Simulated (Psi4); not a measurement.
**SCAN/def2-SV(P) (sweep point 1) run of AlH2OF (SMILES [OH][AlH][F])**

What is the vertical ionisation energy of AlH2OF at SCAN/def2-SV(P) (sweep point 1)? 

The results are computed with Psi4 1.11.

## Step 1: The molecule

AlH2OF has 5 atoms, charge 0, and is taken as a singlet. As SMILES, `[OH][AlH][F]`. Geometry: a GFN2-xTB relaxation, a rough one for these elements and not checked as a minimum. This is one conformer, not always the lowest.

Bond lengths: O1–Al2 1.635 Å, Al2–F3 1.650 Å, O1–H4 0.946 Å, Al2–H5 1.492 Å. Angles: O1–Al2–F3 123.4°, O1–Al2–H5 119.8°, F3–Al2–H5 116.9°, Al2–O1–H4 177.6°.

## Step 2: A single-point energy at SCAN/def2-SV(P) (sweep point 1)

File calc.inp:

```
memory 1.6 GB

molecule {
  0 1
  O     -1.021720     0.325810    -0.327270
  Al     0.472970    -0.139110     0.144100
  F      0.778780    -1.566900     0.912060
  H     -1.871140     0.628670    -0.614330
  H      1.641100     0.751530    -0.114560
  symmetry c1
}

set basis def2-SV(P)
set puream true
set scf_type pk
set dft_radial_points 99
set dft_spherical_points 590

e, wfn = energy("scan", return_wfn=True)
```

Started as:

```bash
psi4 -n 1 calc.inp calc.out
```

calc.out:

```text
[...]
  Running in c1 symmetry.
[...]
  Nuclear repulsion =  100.879089140493420
[...]
  Multiplicity = 1
[...]
  Nalpha       = 16
  Nbeta        = 16
[...]
    Number of basis functions: 50
[...]
   @RKS iter   1:  -418.25932842510008   -3.57926e-01   1.73831e-02 ADIIS/DIIS
[...]
   @RKS iter   9:  -418.53552361206789   -2.28869e-09   8.46584e-08 DIIS
[...]
    Orbital Energies [Eh]
    ---------------------
    Doubly Occupied:
       1A    -55.746122     2A    -24.443734     3A    -18.938311
       4A     -4.085329     5A     -2.627699     6A     -2.621646
       7A     -2.619510     8A     -1.067795     9A     -0.932424
      10A     -0.512237    11A     -0.395301    12A     -0.353884
      13A     -0.350053    14A     -0.314017    15A     -0.299478
      16A     -0.283429
[...]
  @RKS Final Energy:  -418.53552361206789
   => Energetics <=
    Nuclear Repulsion Energy =            100.8790891404934200
    One-Electron Energy =                -782.8929218471478180
    Two-Electron Energy =                 302.0418053894757122
    DFT Exchange-Correlation Energy =     -38.5634962948892053
    Empirical Dispersion Energy =           0.0000000000000000
    VV10 Nonlocal Energy =                  0.0000000000000000
    Total Energy =                       -418.5355236120678910
[...]
 Multipole Moments:
 ------------------------------------------------------------------------------------
     Multipole            Electronic (a.u.)      Nuclear  (a.u.)        Total (a.u.)
 ------------------------------------------------------------------------------------
 L = 1.  Multiply by 2.5417464519 to convert [e a0] to [Debye]
 Dipole X            :          0.7340441           -1.3954114           -0.6613674
 Dipole Y            :         -2.3498367            2.9063896            0.5565529
 Dipole Z            :          1.2924320           -1.6810587           -0.3886268
 Magnitude           :                                                    0.9477282
[...]
```

Wall time 6.6 s (1 thread of AMD EPYC 9R45 (Zen 5), shared host); peak memory 1.1 GiB.

## Step 3: The doublet cation

File input.dat:

```
memory 1.6 GB

molecule m {
  1 2
  O     -1.021720     0.325810    -0.327270
  Al     0.472970    -0.139110     0.144100
  F      0.778780    -1.566900     0.912060
  H     -1.871140     0.628670    -0.614330
  H      1.641100     0.751530    -0.114560
  symmetry c1
}

set {
  basis def2-SV(P)
  reference uks
  puream true
  scf_type pk
  dft_radial_points 99
  dft_spherical_points 590
  maxiter 150
}

result, w = energy("scan", return_wfn=True)
```

Started as:

```bash
psi4 -n 1 input.dat output.dat
```

output.dat:

```text
[...]
  Running in c1 symmetry.
[...]
  Nuclear repulsion =  100.879089140493420
[...]
  Multiplicity = 2
[...]
  Nalpha       = 16
  Nbeta        = 15
[...]
    Number of basis functions: 50
[...]
   @UKS iter   1:  -417.81070392087361    9.06981e-02   1.68189e-02 DIIS/ADIIS
[...]
   @UKS iter  14:  -418.11587992815333   -4.50478e-08   9.22731e-07 DIIS
[...]
   @S^2 Observed:                7.597812801E-01
[...]
    Orbital Energies [Eh]
    ---------------------
    Alpha Occupied:
       1A    -56.050050     2A    -24.700020     3A    -19.298935
       4A     -4.388414     5A     -2.929374     6A     -2.925454
       7A     -2.923316     8A     -1.320217     9A     -1.276417
      10A     -0.833810    11A     -0.673614    12A     -0.661840
      13A     -0.626241    14A     -0.620123    15A     -0.589599
      16A     -0.585418
    Alpha Virtual:
      17A     -0.249369    18A     -0.246178    19A     -0.153833
      20A     -0.107771    21A     -0.068915    22A     -0.049253
      23A      0.091663    24A      0.101103    25A      0.145969
[...]
  @UKS Final Energy:  -418.11587992815333
   => Energetics <=
    Nuclear Repulsion Energy =            100.8790891404934200
    One-Electron Energy =                -773.4883517915495759
    Two-Electron Energy =                 292.6874691424036428
    DFT Exchange-Correlation Energy =     -38.1940864195008203
    Empirical Dispersion Energy =           0.0000000000000000
    VV10 Nonlocal Energy =                  0.0000000000000000
    Total Energy =                       -418.1158799281533334
[...]
 Multipole Moments:
 ------------------------------------------------------------------------------------
     Multipole            Electronic (a.u.)      Nuclear  (a.u.)        Total (a.u.)
 ------------------------------------------------------------------------------------
 L = 1.  Multiply by 2.5417464519 to convert [e a0] to [Debye]
 Dipole X            :          0.8110874           -1.3954114           -0.5843241
 Dipole Y            :         -1.2547942            2.9063896            1.6515954
 Dipole Z            :          0.7547288           -1.6810587           -0.9263300
 Magnitude           :                                                    1.9817389
[...]
```

Run time: 15 s. Hardware: 1 thread of AMD EPYC 9R45 (Zen 5), shared host; peak memory 1.1 GiB.

## Step 4: What came out

At SCAN/def2-SV(P) (sweep point 1):

```
                                          quantity          value
                      singlet AlH2OF: total energy  -418.53552 Eh
                     singlet AlH2OF: dipole moment         2.41 D
                       singlet AlH2OF: HOMO energy       -7.71 eV
                       singlet AlH2OF: LUMO energy       -0.32 eV
                     singlet AlH2OF: HOMO–LUMO gap        7.39 eV
                      doublet cation: total energy  -418.11588 Eh
doublet cation: HOMO energy (highest over α and β)      -15.53 eV
 doublet cation: LUMO energy (lowest over α and β)      -14.93 eV
                              doublet cation: ⟨S²⟩          0.760
vertical ionisation energy (to the doublet cation)      11.419 eV
```

**Reading.** The vertical ionisation energy comes to 11.42 eV (263 kcal/mol). −ε(HOMO) before ionisation, 7.71 eV, is 3.71 eV below this ionisation energy.
